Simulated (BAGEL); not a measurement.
**HNO3 (SMILES O=NOO) at B3LYP/6-31G(d) (density fitting with cc-pvqz-jkfit, spherical functions)**

Aim: the energy change on altering one bond length of HNO3 at B3LYP/6-31G* (density fitting with cc-pvqz-jkfit, spherical functions), from 2 runs. 

The calculation is run with BAGEL 1.2.2.

2 further runs of the same task are left out: 2 set aside as unsound or not needed. Runs told in other sessions of the task aren't counted.

### 1 The system as given

HNO3 has 5 atoms, charge 0, and is taken as a singlet. As SMILES, `O=NOO`. The shape is that of a PBE0-D4/def2-TZVP optimisation. This is one conformer, not always the lowest.

Bond lengths: O1–N2 1.180 Å, N2–O3 1.353 Å, O3–O4 1.401 Å, O4–H5 0.984 Å. Angles: O1–N2–O3 114.6°, N2–O3–O4 114.1°, O3–O4–H5 101.0°.

### 2 A single-point energy at B3LYP/6-31G(d) (density fitting with cc-pvqz-jkfit, spherical functions)

Contents of dft.json:

```json
{ "bagel": [

{
  "title": "molecule",
  "basis": "6-31gs.json",
  "df_basis": "cc-pvqz-jkfit",
  "angstrom": true,
  "geometry": [
    { "atom": "O", "xyz": [       0.136350,      -0.835310,       0.979060 ] },
    { "atom": "N", "xyz": [      -0.871770,      -0.628300,       0.400790 ] },
    { "atom": "O", "xyz": [      -0.775090,       0.288530,      -0.589000 ] },
    { "atom": "O", "xyz": [       0.508600,       0.826880,      -0.747550 ] },
    { "atom": "H", "xyz": [       1.001920,       0.348200,      -0.043280 ] }
  ]
},

{ "title": "ks", "xc_func": "b3lyp" },

{ "title": "print", "file": "orbitals.molden", "orbitals": true }

]}
```

The basis set 6-31G* is read from a file made from the Basis Set Exchange's data (not shown).

Started as:

```
$ BAGEL_NUM_THREADS=1 BAGEL dft.json > dft.out
```

Log:

```text
* using 1 threads per process

  ===============================================================
  ===============================================================

  *** Geometry ***

  { "atom" : "O", "xyz" : [      0.257664,     -1.578507,      1.850155 ] },
  { "atom" : "N", "xyz" : [     -1.647407,     -1.187315,      0.757383 ] },
  { "atom" : "O", "xyz" : [     -1.464708,      0.545243,     -1.113049 ] },
  { "atom" : "O", "xyz" : [      0.961115,      1.562577,     -1.412665 ] },
  { "atom" : "H", "xyz" : [      1.893354,      0.658003,     -0.081787 ] },

  Number of auxiliary basis functions:      475

  Since a DF basis is specified, we compute 2- and 3-index integrals:
    o Being stored without compression. Storage requirement is 0.013 GB

  Number of basis functions:       58
  Number of electrons      :       32

    * METHOD: MOLECULE                             0.17

  *** Kohn-Sham DFT ***

    * Removing 8347 points whose weight is below 1.00e-10
    * Grid points: 66183

  === Nuclear Repulsion ===
   124.5052063583

       - DIIS with orbital gradients will be used.

  === KS iteration (b3lyp / 6-31gs.json) ===
      0       -261.07759822          0.17090610           0.15
      1       -260.39605221          0.22816334           0.13
      2       -256.17179709          0.26095205           0.13
      3       -274.05194993          0.13699831           0.12
      4       -276.58856718          0.11406771           0.12
      5       -280.58561108          0.03444501           0.12
      6       -280.66976622          0.02843307           0.12
      7       -280.81993839          0.00431697           0.12
      8       -280.81819709          0.00535218           0.12
      9       -280.82394957          0.00072847           0.11
     10       -280.82406751          0.00008572           0.12
     11       -280.82406879          0.00006919           0.12
     12       -280.82407003          0.00001222           0.11
     13       -280.82407004          0.00001140           0.12
     14       -280.82407004          0.00001171           0.12
     15       -280.82407007          0.00000253           0.12
     16       -280.82407007          0.00000060           0.12
     17       -280.82407007          0.00000077           0.11
     18       -280.82407007          0.00000014           0.11
     19       -280.82407007          0.00000002           0.11
     20       -280.82407007          0.00000002           0.12
     21       -280.82407007          0.00000002           0.12
     22       -280.82407007          0.00000000           0.12
    * SCF iteration converged.

    * Permanent dipole moment:
           (   -0.301637,     0.069743,    -0.181845) a.u.

    * METHOD: KS                                   2.92

    * METHOD: PRINT                                0.01

  ===============================================================
```

It took 3.3 s on 1 thread of Arm Neoverse V2, shared host; peak memory 0.21 GiB.

### 3 The distorted shape, same level

Contents of dft.json:

```json
{ "bagel": [

{
  "title": "molecule",
  "basis": "6-31gs.json",
  "df_basis": "cc-pvqz-jkfit",
  "angstrom": "true",
  "geometry": [
    { "atom": "O", "xyz": [   -0.505486,   -1.104481,    1.058334 ] },
    { "atom": "N", "xyz": [   -1.513606,   -0.897471,    0.480064 ] },
    { "atom": "O", "xyz": [   -1.416926,    0.019359,   -0.509726 ] },
    { "atom": "O", "xyz": [    0.508600,    0.826880,   -0.747550 ] },
    { "atom": "H", "xyz": [    1.001920,    0.348200,   -0.043280 ] }
  ]
},
{ "title": "ks", "xc_func": "b3lyp" },
{ "title": "print", "file": "orbitals.molden", "orbitals": "true" }

]}
```

The basis set 6-31G* is read from a file made from the Basis Set Exchange's data (not shown).

Started as:

```
$ BAGEL_NUM_THREADS=1 BAGEL dft.json > dft.out
```

Log:

```text
* using 1 threads per process

  ===============================================================
  ===============================================================

  *** Geometry ***

  { "atom" : "O", "xyz" : [     -0.955230,     -2.087167,      1.999961 ] },
  { "atom" : "N", "xyz" : [     -2.860301,     -1.695974,      0.907189 ] },
  { "atom" : "O", "xyz" : [     -2.677602,      0.036583,     -0.963243 ] },
  { "atom" : "O", "xyz" : [      0.961115,      1.562577,     -1.412665 ] },
  { "atom" : "H", "xyz" : [      1.893354,      0.658003,     -0.081787 ] },

  Number of auxiliary basis functions:      475

  Since a DF basis is specified, we compute 2- and 3-index integrals:
    o Being stored without compression. Storage requirement is 0.013 GB

  Number of basis functions:       58
  Number of electrons      :       32

    * METHOD: MOLECULE                             0.17

  *** Kohn-Sham DFT ***

    * Removing 7395 points whose weight is below 1.00e-10
    * Grid points: 67135

  === Nuclear Repulsion ===
   110.1740928039

       - DIIS with orbital gradients will be used.

  === KS iteration (b3lyp / 6-31gs.json) ===
      0       -251.44901440          0.15070122           0.16
      1       -171.00158569          0.17477119           0.13
      2       -242.06449348          0.15279023           0.12
      3       -269.13531087          0.11444111           0.12
      4       -277.14366270          0.06993250           0.12
      5       -277.88914300          0.08088988           0.12
      6       -277.14235062          0.07248830           0.12
      7       -251.68356505          0.19083436           0.12
      8       -276.27663857          0.08509623           0.12
      9       -279.45176511          0.06415731           0.12
     10       -280.48167278          0.03406571           0.12
     11       -280.74044341          0.00749971           0.12
     12       -280.75660954          0.00461595           0.13
     13       -280.75633810          0.00453504           0.12
     14       -280.76063949          0.00043768           0.12
     15       -280.76069346          0.00018160           0.12
     16       -280.76070259          0.00007382           0.12
     17       -280.76070487          0.00001885           0.12
     18       -280.76070484          0.00003190           0.12
     19       -280.76070508          0.00000450           0.12
     20       -280.76070508          0.00000468           0.12
     21       -280.76070508          0.00000163           0.12
     22       -280.76070508          0.00000041           0.12
     23       -280.76070508          0.00000008           0.12
     24       -280.76070508          0.00000008           0.12
     25       -280.76070508          0.00000002           0.12
     26       -280.76070508          0.00000000           0.12
    * SCF iteration converged.

    * Permanent dipole moment:
           (   -0.216712,     0.387202,    -0.506842) a.u.

    * METHOD: KS                                   3.54

    * METHOD: PRINT                                0.01

  ===============================================================
```

Wall time 3.9 s (1 thread of Arm Neoverse V2, shared host); peak memory 0.21 GiB.

### 4 Summary of results

At B3LYP/6-31G* (density fitting with cc-pvqz-jkfit, spherical functions):

```
                                                         quantity          value
                                        first shape: total energy  -280.82407 Eh
                                       first shape: dipole moment         0.91 D
                                         first shape: HOMO energy       -8.44 eV
                                         first shape: LUMO energy       -2.58 eV
                                       first shape: HOMO–LUMO gap        5.86 eV
                                    distorted shape: total energy  -280.76071 Eh
                                   distorted shape: dipole moment         1.71 D
                                     distorted shape: HOMO energy       -8.76 eV
                                     distorted shape: LUMO energy       -5.61 eV
                                   distorted shape: HOMO–LUMO gap        3.15 eV
energy change with the O3–O4 bond stretched from 1.401 to 2.101 Å       1.724 eV
```

One bond (distorted shape) is far stretched, which a spin-restricted single reference describes badly; a broken-symmetry solution may lie lower. With the O3–O4 bond stretched from 1.401 to 2.101 Å the energy rises by 1.72 eV (166 kJ/mol). The first shape isn't relaxed at this level, so the change isn't measured from a minimum. A restricted reference can't describe the breaking bond well at this length.
